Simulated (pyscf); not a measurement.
Structures and frequencies: ωB97X-D3(BJ)/def2-SVP in PySCF.

Task: For O=Hf=O (SMILES [O]=[Hf]=[O]) + H₂ (SMILES [H][H]) → HO–Hf–OH (SMILES [OH][Hf][OH]) [singlet], an addition across a multiple bond or ene-type step (singlet surface; H–H broken, H–O, H–O formed), PBE/def2-TZVP gives ΔE‡ = 150.7 kJ/mol and ΔE = -157.8 kJ/mol (zero: the separated reactants). In which direction and how far do B3LYP-D3(BJ)/def2-TZVP, M06-2X/def2-TZVP, ωB97M-D3(BJ)/def2-TZVP move these?

Result: B3LYP-D3(BJ): ΔE‡ = 179.6 kJ/mol, ΔE = -206.8 kJ/mol; M06-2X: ΔE‡ = 202.0 kJ/mol, ΔE = -254.3 kJ/mol; ωB97M-D3(BJ): ΔE‡ = 210.1 kJ/mol, ΔE = -242.6 kJ/mol. PBE's barrier lies under all of them, by 29.0 to 59.4 kJ/mol. Its reaction energy lies over all of them, by 49.1 to 96.5 kJ/mol. Low barriers are usual for a GGA, whose delocalisation error favours stretched bonds. From the product side, [O=Hf–OH]• + H• lies, by one bond made or cut, 148.4 kJ/mol under this saddle at ωB97M-D3(BJ)/def2-TZVP. The other spin state of HO–Hf–OH [singlet] is not in these data. This is the saddle that the search found; another between the same sides may lie lower. The saddle was run closed-shell, and that solution is unstable to symmetry breaking: a lower open-shell solution exists there, so the barriers are those of the restricted state, and part of their spread between functionals may come from it. Elements past Kr carry the def2 core potentials, without spin-orbit coupling.
